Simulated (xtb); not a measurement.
Input file for xtb: GFN2-xTB on CF4 (SMILES FC(F)(F)F), a point of a bond scan (R = 1.459 Å).

```
$ xtb mol.xyz --gfn 2 --sp --chrg 0 --uhf 0
5

F     -0.05596773    -1.13923027    -0.90919420
C      0.00000000     0.00000000    -0.00000000
F     -0.13658898     1.12376048    -0.69055263
F     -0.97996452    -0.09483379     0.88827541
F      1.16743325     0.00673719     0.62881741
```

Task: Predict the final total energy.

Result: -21.0670 hartree.
